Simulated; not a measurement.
Gas-phase electronic energies from the program, PBE0-D4/def2-TZVP geometries. CCSD(T)/CBS is the MP2 limit (def2-TZVPP, def2-QZVPP) plus CCSD(T) − MP2 in def2-TZVPP, frozen cores. Functionals use def2-TZVPP. HSE06 is defined as in plane-wave codes. One conformer a species, not always the lowest.

Reaction (isomerisation): `CC/C=C\Cl` → `C=CC(C)Cl`

```tsv
level	ΔE (kJ/mol)	difference from CCSD(T)/CBS
BLYP-D4	-1.4	3.8
B97M-V	0.1	5.3
ωB97M-V	-2.9	2.3
BLYP	1.0	6.2
r2SCAN	0.5	5.7
HSE06	2.7	7.9
MP2/def2-SVP	-1.2	4.0
CCSD/def2-SVP	-2.2	3.0
MP2/def2-TZVPP	-3.6	1.6
CCSD/def2-TZVPP	-4.2	1.0
CCSD(T)/CBS	-5.2	0
```

(1) What do rigid-rotor, harmonic-oscillator terms from PBE0-D4/def2-TZVP frequencies (298.15 K, 1 bar) make of the CCSD(T)/CBS value? (Estimate.)

Largest T1 diagnostic among the species: 0.010.

Answers

(1) Computed: ΔZPE = -0.9 kJ/mol, ΔH = -6.1 kJ/mol, ΔS = -7 J/(mol·K), ΔG = -4.0 kJ/mol. Modes under 50 cm⁻¹ make the entropy rough.

In def2-TZVPP, CCSD(T) changes the Hartree–Fock value by +3.0 kJ/mol (the triples alone add +0.0 kJ/mol) and MP2 changes it by +3.6 kJ/mol. From BLYP to BHLYP (50 % exact exchange), in def2-TZVPP and without D4, ΔE moves by −3.4 kJ/mol.

CCSD(T)/CBS has its own doubt, a few kJ/mol and more with outer-core shells, so smaller differences from it don't rank the levels.

Wall times of runs on species here (12 atoms): BLYP-D4/def2-TZVPP single point (2 runs), 2.2 to 2.5 s each; B97M-V/def2-TZVPP single point (2 runs), 10 to 11 s each; MP2/def2-QZVPP single point (2 runs), 28 to 29 s each; CCSD(T)/def2-TZVPP single point (2 runs), 3.1 to 3.5 min each. They ran on 4 threads of Arm Neoverse V1. The hosts were shared with other jobs. The program was a development build.
